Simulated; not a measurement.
Anti-La2O3-type Mg3Sb2 was calculated with RPBE (PAW).

Settings: plane-wave cutoff 520 eV, 12×12×6 k mesh (along the axes of the cell as run), Fermi–Dirac smearing 0.01 eV, scalar-relativistic PAW data made under PBE.

Cell (measured lattice):

```cif
data_Mg3Sb2
_chemical_formula_sum 'Mg3 Sb2'
_space_group_name_H-M_alt 'P-3m1'
_space_group_IT_number 164
_space_group_name_Hall '-P 3 2"'
_cell_length_a 4.56187
_cell_length_b 4.56187
_cell_length_c 7.22944
_cell_angle_alpha 90.000
_cell_angle_beta 90.000
_cell_angle_gamma 120.000
loop_
_atom_site_label
_atom_site_type_symbol
_atom_site_symmetry_multiplicity
_atom_site_Wyckoff_symbol
_atom_site_fract_x
_atom_site_fract_y
_atom_site_fract_z
_atom_site_occupancy
Mg1 Mg 1 a 0.00000 0.00000 0.00000 1
Mg2 Mg 2 d 0.66667 0.33333 0.36756 1
Sb1 Sb 2 d 0.33333 0.66667 0.22491 1
```

Problem. Estimate the band gap and smallest direct gap on the k points sampled that the calculation returns.

Solution. 
band gap: 0.20 eV
smallest direct gap on the k points sampled: 1.23 eV

Note: cell and atoms aren't relaxed at this level (largest force component 0.03 eV/Å, pressure 2.2 GPa).

Spin–orbit coupling is not included; it can close the smallest gap of 0.20 eV.

Static lattice: no zero-point or thermal effects.

Computing time: roughly 70 core-seconds.

The program is a code for electronic structure.
